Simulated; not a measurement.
## How the elastic constant C44 of 2H MoSe2 moves with the method

No measured value is used here.

### Question
Put these levels in order of the elastic constant C44 that they give for 2H MoSe2, smallest first: LDA, PBE, PBE-D4, PBEsol.

### Answer
PBE (0.75 GPa), PBEsol (13.4 GPa), PBE-D4 (20.4 GPa), LDA (20.7 GPa)

Unless a cell is named, each level is at its own relaxed cell (LDA 19.40, PBE 24.09, PBEsol 20.25, PBE-D4 19.89 Å³/atom).

The crystal itself was run without spin with PBE, PBE-D4, LDA, PBEsol; a magnetic state was not tried in these runs. PBE, PBEsol: the cell comes from a level without a dispersion term, which matters for the spacing of layers, chains or molecules. PBE-D4: the dispersion coefficients are held fixed in the derivatives. LDA: LDA has no dispersion term either, though it tends to give short spacings of layers, chains or molecules. Each level is taken at its own relaxed cell. The program's density-functional and Hartree–Fock values are scalar-relativistic unless marked +SOC, with PAW data made under PBE.
